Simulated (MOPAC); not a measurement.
# MNDOD run of BF (SMILES [B]F)

What is the vertical ionisation energy of BF at MNDOD? 

The calculation is run with MOPAC 23.2.5.

9 further runs of the same task are left out: 2 that didn't finish, 7 set aside as unsound or not needed.

## (1) The molecule

BF has 2 atoms, charge 0, and is taken as a singlet. SMILES: `[B]F`. Geometry: optimised at MNDOD.

Bond lengths: B1–F2 1.266 Å.

## (2) Vibrational wavenumbers at MNDOD

The input, run.mop:

```
MNDOD FORCE THERMO(200,600,200) SINGLET AUX(PRECISION=6) T=10M THREADS=1
MNDOD frequencies

B      0.006871 1    -0.008682 1    -0.007853 1
F      0.000622 1     0.011693 1     1.257983 1
```

Launch:

```sh
$ mopac run.mop
```

run.out (excerpt; [...] marks lines left out):

```text
MOPAC v23.2.5
MNDOD CALCULATION RESULTS
[...]
           Empirical Formula: B F  =     2 atoms
      MOLECULAR POINT GROUP   :   C*v
[...]
 DIPOLE           X         Y         Z       TOTAL
 POINT-CHG.    -0.934     0.000     0.000     0.934
 HYBRID         1.308    -0.000    -0.000     1.308
 SUM            0.375    -0.000    -0.000     0.375
          GRADIENT NORM =   0.00120
[...]
          ZERO POINT ENERGY       2.483 KCAL/MOL
[...]
 FREQUENCY          1736.87         B 1 -- F 2        +100.0% (100.0%)    100.0%
[...]
   TEMP. (K)   PARTITION FUNCTION   H.O.F.    ENTHALPY  HEAT CAPACITY ENTROPY
                                   KCAL/MOL   CAL/MOLE    CAL/K/MOL  CAL/K/MOL
 298.00  VIB.     0.1000D+01                     1.1338     0.0319     0.0043
         ROT.     0.1357D+03                   592.2035     1.9873    11.7454
         INT.     0.1357D+03                   593.3373     2.0192    11.7497
         TRA.     0.1574D+27                  1480.5087     4.9681    36.1078
         TOT.                      -63.115    2073.8460     6.9873    47.8575
 200.00  VIB.     0.1000D+01                     0.0186     0.0012     0.0001
         ROT.     0.9107D+02                   397.4520     1.9873    10.9529
[...]
           FORCE CONSTANT IN CARTESIAN COORDINATES (Millidynes/A)
    ATOM   CHEMICAL       X               Y               Z
   NUMBER   SYMBOL  FORCE CONSTANT  FORCE CONSTANT  FORCE CONSTANT
      1       B       12.244700        0.003461        0.003461
      2       F       12.244700        0.003461        0.003461
[...]
 * JOB ENDED NORMALLY *
[...]
```

Run time: 0.04 s. Hardware: 1 thread of Arm Neoverse N1, shared host.

## (3) The doublet cation: the energy at MNDOD

The input, input.mop:

```
MNDOD UHF 1SCF CHARGE=1 DISP AUX(PRECISION=6) THREADS=1
job BF

B      0.006871 +1    -0.008682 +1    -0.007853 +1
F      0.000622 +1     0.011693 +1     1.257983 +1
```

Launch:

```sh
$ mopac input.mop
```

input.out (excerpt; [...] marks lines left out):

```text
MOPAC v23.2.5
MNDOD CALCULATION RESULTS
[...]
           Empirical Formula: B F  =     2 atoms
      MOLECULAR POINT GROUP   :   C*v
[...]
     SCF FIELD WAS ACHIEVED
[...]
                              SUM =        219.68711 KCAL/MOL = FINAL HEAT OF FORMATION
          TOTAL ENERGY            =       -538.17691 EV
          ELECTRONIC ENERGY       =       -732.51898 EV
          CORE-CORE REPULSION     =        194.34208 EV
          COSMO AREA              =         60.86 SQUARE ANGSTROMS
          COSMO VOLUME            =         43.35 CUBIC ANGSTROMS
          IONIZATION POTENTIAL    =         22.692437 EV
          ALPHA SOMO LUMO (EV)    =        -22.692 -6.824
          BETA  SOMO LUMO (EV)    =        -25.590-12.213
          NO. OF ALPHA ELECTRONS  =          5
          NO. OF BETA  ELECTRONS  =          4
          MOLECULAR WEIGHT        =         29.8084         POINT GROUP:  C*v
[...]
                             CARTESIAN COORDINATES
   1    B        0.006871000    -0.008682000    -0.007853000
   2    F        0.000622000     0.011693000     1.257983000
           Empirical Formula: B F  =     2 atoms
      MOLECULAR POINT GROUP   :   C*v
[...]
              NET ATOMIC CHARGES AND DIPOLE CONTRIBUTIONS
  ATOM NO.   TYPE          CHARGE      No. of ELECS.   s-Pop       p-Pop
    1          B           0.959777        2.0402     1.22151     0.81871
    2          F           0.040223        6.9598     1.81941     5.14037
 DIPOLE           X         Y         Z       TOTAL
 POINT-CHG.     0.018    -0.058    -3.630     3.631
 HYBRID         0.002    -0.007    -0.434     0.435
 SUM            0.020    -0.065    -4.065     4.065
[...]
                    (S**2)  =    0.754072
[...]
 * JOB ENDED NORMALLY *
[...]
```

Wall time 0.04 s (1 thread of Arm Neoverse N1, shared host).

## (4) What came out

At MNDOD:

| quantity | value |
| --- | --- |
| run 2, MNDOD: heat of formation | -63.1 kcal/mol |
| run 2, MNDOD: harmonic wavenumber | 1737 cm⁻¹ |
| run 2, MNDOD: zero-point energy | 10.4 kJ/mol |
| doublet cation: total energy | -19.77764 Eh |
| doublet cation: HOMO energy (over α and β) | -22.69 eV |
| doublet cation: heat of formation | 219.7 kcal/mol |
| doublet cation: ⟨S²⟩ | 0.754 |
| vertical ionisation energy (to the doublet cation) | 12.263 eV |

**Reading.** Removing an electron at fixed nuclei costs 12.26 eV (1183 kJ/mol). The one mode (run 2, MNDOD) is real, so the shape is a minimum at this level.
